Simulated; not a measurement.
System: fcc Co (high-temperature phase). Method: r²SCAN (PAW).

Run with plane-wave cutoff 560 eV, 26×26×26 k mesh, Fermi–Dirac smearing 0.05 eV, spin-polarised start, scalar-relativistic PAW data made under PBE.

Cell (relaxed at this level):

Co has the cubic space group Fm-3m (No. 225), the fcc (Cu type) structure, Pearson symbol cF4. Conventional cell: a = 3.512 Å, b = 3.512 Å, c = 3.512 Å, α = 90.00°, β = 90.00°, γ = 90.00°. Co on 4a is coordinated by 12 Co at 2.484 Å (cuboctahedral). (Neighbours: up to the widest gap in distance over summed covalent radii, below 1.35, at either atom.)
(The calculation used a cell of 1 atom; values per cell refer to that cell.)

### Question
Estimate the bulk modulus that the calculation returns.

### Answer

bulk modulus: 214 GPa

The run finds no gap.

Note: the magnetic order was assumed, not searched for or taken from measurement; the bulk modulus is −V dP/dV from two relaxed cells at ±2 % in volume.

The computed numbers hold no vibrational or temperature effects.
